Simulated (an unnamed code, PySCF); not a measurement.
Molecule: BeCl, net charge 0, doublet state. SMILES: [Be][Cl]
Coordinates optimised at B3LYP-D3(BJ)/def2-TZVP (unnamed code):
```
Be
Cl 1 1.8163
```
Charge 0, spin multiplicity 2.
Unstable Hartree-Fock reference: Be atom. A spin state is the lowest found, not a proven ground state.

Quantity: enthalpy of formation at 298 K (from the atomisation energy, B3LYP-D3(BJ)/def2-TZVP harmonic zero-point and thermal terms from PySCF, and the atoms' enthalpies of formation in the G2/97 table; no spin-orbit terms, and no core term in the frozen-core levels), in eV. Valence correlation only, unless marked. UHF or UKS for open shells. Spin-orbit coupling is left out. Non-relativistic. The coupled-cluster limit lacks core correlation, which all-electron functionals hold. CBS marks a two-point X^-3 extrapolation of the correlation energy; Hartree-Fock from the larger set.

```tsv
level	program	enthalpy of formation at 298 K (eV)
HF/def2-QZVPPD	unnamed code	0.98
HSE06-D4/def2-TZVPD	unnamed code + dftd4	0.37
```

**Question.** What does CCSD(T)/CBS(def2-TZVPPD,def2-QZVPPD) (unnamed code) give?

**Answer.** 0.64 eV
